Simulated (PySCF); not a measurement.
**C2H2 (acetylene) at 6 levels**

We compute a comparison of 6 runs (HF/3-21G, B3LYP/def2-TZVPPD, PBE/def2-TZVPPD, revPBE/def2-TZVPPD, wB97M-V/def2-TZVPPD, CCSD(T)/def2-TZVPPD) of C2H2 (acetylene). 

Program for the calculation: PySCF 2.14.0.

3 further runs of the same task are left out: 3 set aside as unsound or not needed. Runs told in other sessions of the task aren't counted.

## Step 1: The system as given

C2H2 has 4 atoms, charge 0, and is taken as a singlet. SMILES: `C#C`. The coordinates come from a PBE0-D4/def2-TZVP relaxation.

Bond lengths: C1–C2 1.197 Å, C1–H3 1.065 Å, C2–H4 1.065 Å. Angles: C1–C2–H4 180.0°, C2–C1–H3 180.0°.

## Step 2: A single-point energy at HF/3-21G (run 1)

Input file run.py:

```python
from pyscf import gto

mol = gto.M(
    atom='''
C    0.155500  -0.542100   0.200400
C   -0.155500   0.542100  -0.200400
H    0.432200  -1.506500   0.556900
H   -0.432200   1.506500  -0.556900
''',
    spin=0,
    max_memory=1860,
    verbose=4,
    basis='3-21g',
)

calc0 = mol.RHF()
calc0.conv_tol = 1e-10
calc0.kernel()
if not calc0.converged:
    calc0 = calc0.newton().run(calc0.mo_coeff, calc0.mo_occ)

e_tot = calc0.e_tot
print(f'total energy: {e_tot:.8f} hartree')
```

The run is started by

```sh
$ OMP_NUM_THREADS=1 python run.py
```

Log:

```text
PySCF version 2.14.0

[INPUT] num. atoms = 4
[INPUT] num. electrons = 14
[INPUT] charge = 0
[INPUT] spin (= nelec alpha-beta = 2S) = 0
[INPUT] symmetry False subgroup None
[INPUT] Mole.unit = angstrom
[INPUT] Symbol           X                Y                Z      unit          X                Y                Z       unit  Magmom
[INPUT]  1 C      0.155500000000  -0.542100000000   0.200400000000 AA    0.293852412370  -1.024420532127   0.378701115363 Bohr   0.0
[INPUT]  2 C     -0.155500000000   0.542100000000  -0.200400000000 AA   -0.293852412370   1.024420532127  -0.378701115363 Bohr   0.0
[INPUT]  3 H      0.432200000000  -1.506500000000   0.556900000000 AA    0.816739631037  -2.846872406657   1.052388478770 Bohr   0.0
[INPUT]  4 H     -0.432200000000   1.506500000000  -0.556900000000 AA   -0.816739631037   2.846872406657  -1.052388478770 Bohr   0.0

nuclear repulsion = 24.845404823088
number of shells = 14
number of NR pGTOs = 36
number of NR cGTOs = 22
basis = 3-21g
ecp = {}

******** <class 'pyscf.scf.hf.RHF'> ********
method = RHF
initial guess = minao
damping factor = 0
level_shift factor = 0
DIIS = <class 'pyscf.scf.diis.CDIIS'>
diis_start_cycle = 1
diis_space = 8
diis_damp = 0
SCF conv_tol = 1e-10
SCF conv_tol_grad = None
SCF max_cycles = 50
direct_scf = True
direct_scf_tol = 1e-13
Set gradient conv threshold to 1e-05
Initial guess from minao.
init E= -76.5467152149218
  HOMO = -0.303715426287632  LUMO = 0.122293696551389  gap/eV = 11.59230
cycle= 1 E= -76.3764358531595  delta_E= 0.17  |g|= 0.215  |ddm|= 2.26
  HOMO = -0.414243303492996  LUMO = 0.215984508684644  gap/eV = 17.14937
cycle= 2 E= -76.3943135548351  delta_E= -0.0179  |g|= 0.0509  |ddm|= 0.661
  HOMO = -0.40855436192595  LUMO = 0.224473155938328  gap/eV = 17.22556
cycle= 3 E= -76.3954392870145  delta_E= -0.00113  |g|= 0.00513  |ddm|= 0.174
  HOMO = -0.410460878495882  LUMO = 0.222588932666068  gap/eV = 17.22616
cycle= 4 E= -76.3954510255915  delta_E= -1.17e-05  |g|= 0.00119  |ddm|= 0.00942
  HOMO = -0.40978102952011  LUMO = 0.22303944549561  gap/eV = 17.21992
cycle= 5 E= -76.3954515544117  delta_E= -5.29e-07  |g|= 0.000175  |ddm|= 0.00145
  HOMO = -0.409774781814479  LUMO = 0.223032401435226  gap/eV = 17.21956
cycle= 6 E= -76.3954515697715  delta_E= -1.54e-08  |g|= 2.1e-05  |ddm|= 0.000304
  HOMO = -0.409768802969009  LUMO = 0.223036226763331  gap/eV = 17.21950
cycle= 7 E= -76.395451569998  delta_E= -2.27e-10  |g|= 1.18e-06  |ddm|= 4.13e-05
  HOMO = -0.409768433885568  LUMO = 0.223036626259888  gap/eV = 17.21950
cycle= 8 E= -76.3954515699988  delta_E= -7.53e-13  |g|= 6.21e-08  |ddm|= 5.65e-06
  HOMO = -0.409768421215171  LUMO = 0.223036631661185  gap/eV = 17.21950
Extra cycle  E= -76.3954515699987  delta_E= 7.11e-14  |g|= 1.41e-08  |ddm|= 9.86e-08
converged SCF energy = -76.3954515699987
total energy: -76.39545157 hartree
```

It took 0.77 s on 1 thread of Arm Neoverse V1, shared host; peak memory 0.11 GiB.

## Step 3: A single-point energy at B3LYP/def2-TZVPPD (run 2)

Input file start.xyz:

```xyz
4
C2H2
C      0.155500    -0.542100     0.200400
C     -0.155500     0.542100    -0.200400
H      0.432200    -1.506500     0.556900
H     -0.432200     1.506500    -0.556900
```

Input file calc.py:

```python
from pyscf import gto, dft

mol = gto.M(
    atom='start.xyz',
    charge=0,
    verbose=4,
    basis='def2-tzvppd',
    max_memory=1860,
)

ks = dft.RKS(mol)
ks.xc = 'b3lyp'
ks.conv_tol = 1e-10
ks.grids.level = 5
ks.kernel()
if not ks.converged:
    ks = ks.newton().run(ks.mo_coeff, ks.mo_occ)

etot = ks.e_tot
print(f'total energy: {etot:.8f} hartree')
```

The run is started by

```sh
$ OMP_NUM_THREADS=1 python calc.py
```

Log:

```text
PySCF version 2.14.0

[... 51 lines left out ...]
WARN: 1 small eigenvectors of overlap matrix removed because of linear dependency between AOs.
[... 17 lines left out ...]
converged SCF energy = -77.3657328843771
total energy: -77.36573288 hartree
```

Run time: 8.4 s. Hardware: 1 thread of Arm Neoverse V1, shared host; peak memory 0.53 GiB.

Runs 3 to 5 aren't shown in full; the table further down has their settings and results.

## Step 4: A single-point energy at CCSD(T)/def2-TZVPPD (run 6)

Input file input.xyz:

```xyz
4

C      0.155500    -0.542100     0.200400
C     -0.155500     0.542100    -0.200400
H      0.432200    -1.506500     0.556900
H     -0.432200     1.506500    -0.556900
```

Input file run.py:

```python
from pyscf import gto, cc

mol = gto.M(
    atom='input.xyz',
    charge=0,
    max_memory=1860,
    basis='def2-tzvppd',
    verbose=3,
)

myscf = mol.RHF()
myscf.conv_tol = 1e-10
myscf.kernel()
if not myscf.converged:
    myscf = myscf.newton().run(myscf.mo_coeff, myscf.mo_occ)

mycc = cc.CCSD(myscf, frozen=2)
mycc.kernel()
e_t = mycc.ccsd_t()
e_tot = mycc.e_tot + e_t
print(f'total energy: {e_tot:.8f} hartree')
```

The run is started by

```sh
$ OMP_NUM_THREADS=1 python run.py
```

Log:

```text
WARN: 1 small eigenvectors of overlap matrix removed because of linear dependency between AOs.

converged SCF energy = -76.8524208520557
E(CCSD) = -77.17351603491208  E_corr = -0.3210951828563852
CCSD(T) correction = -0.0162635965831944
total energy: -77.18977963 hartree
```

Run time: 35 s. Hardware: 1 thread of Arm Neoverse V1, shared host; peak memory 0.76 GiB.

## Step 5: All runs side by side

```
run                level  integration grid  nlc grid  energy (Eh)  dipole moment (D) of the reference  HOMO energy (eV)  LUMO energy (eV)  wall time
  1             HF/3-21G                 –         –   -76.395452                                0.00            -11.15              6.07     0.77 s
  2    B3LYP/def2-TZVPPD                 5         –   -77.365733                                0.00             -8.19              0.44      8.4 s
  3      PBE/def2-TZVPPD                 5         –   -77.252219                                0.00             -7.19             -0.29       12 s
  4   revPBE/def2-TZVPPD                 5         –   -77.340010                                0.00             -7.13             -0.22       11 s
  5  wB97M-V/def2-TZVPPD                 5         1   -77.325426                                0.00            -10.77              1.32       38 s
  6  CCSD(T)/def2-TZVPPD                 –         –   -77.189780                                0.00            -11.21              1.97       35 s
```

## Step 6: Outcome

| quantity | value |
| --- | --- |
| run 6: total energy | -77.18978 Eh |
| run 6: dipole moment (Hartree–Fock density) | 0.00 D |
| run 6: HOMO energy (Hartree–Fock orbitals) | -11.21 eV |
| run 6: LUMO energy (Hartree–Fock orbitals) | 1.97 eV |
| run 6: HOMO–LUMO gap (Hartree–Fock orbitals) | 13.18 eV |
| run 6: correlation energy (2 core orbitals frozen) | -337.4 mEh |
| run 6: (T) correction | -16.26 mEh |
| run 6: T1 diagnostic | 0.013 |

In words: Over runs 1, 2, 3, 4, 5 the HOMO–LUMO gap runs from 6.90 eV (PBE/def2-TZVPPD) to 17.22 eV (HF/3-21G). The two ends differ in method and basis. Totals of different functionals can't be ranked against each other. All runs together took 1.8 min, the longest 38 s.
